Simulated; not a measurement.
Reactions of C2H6N2O (`NC1NCO1`).

Gas-phase electronic energies from the program, PBE0-D4/def2-TZVP geometries. CCSD(T)/CBS adds triple-zeta CCSD(T) − MP2 to the extrapolated MP2 energy (def2 sets, frozen cores). This one scheme is used for every species, atoms too. DFT in def2-TZVPP. Open shells (•) are unrestricted, without spin–orbit coupling. Spin–orbit coupling would lower the free atoms: a little for C, O. One conformer a species, not always the lowest.

```csv
reaction,PBE0-D4 (kJ/mol),HF/CBS(def2) (kJ/mol),CCSD(T)/CBS(def2) (kJ/mol)
`NC1NCO1` → `NC(N)=CO`,-50,-49,-55
`NC1NCO1` → 2 C• + 6 H• + 2 N• + O•,4198,2750,4160
`NC1NCO1` + H–F → `FC1NCO1` + NH₃,-9,-23,-3
`NC1NCO1` + H₂ → `C1NCO1` + NH₃,-38,-60,-41
```

Largest T1 diagnostic: 0.012, for `FC1NCO1`.

Wall-clock times of runs on species here: CCSD(T)/def2-TZVPP single point (7 runs), 0.1 s to 2.9 min each. They ran on 2 to 4 threads of various AMD EPYC and Arm Neoverse processors (where recorded). Some shared hosts; development build.
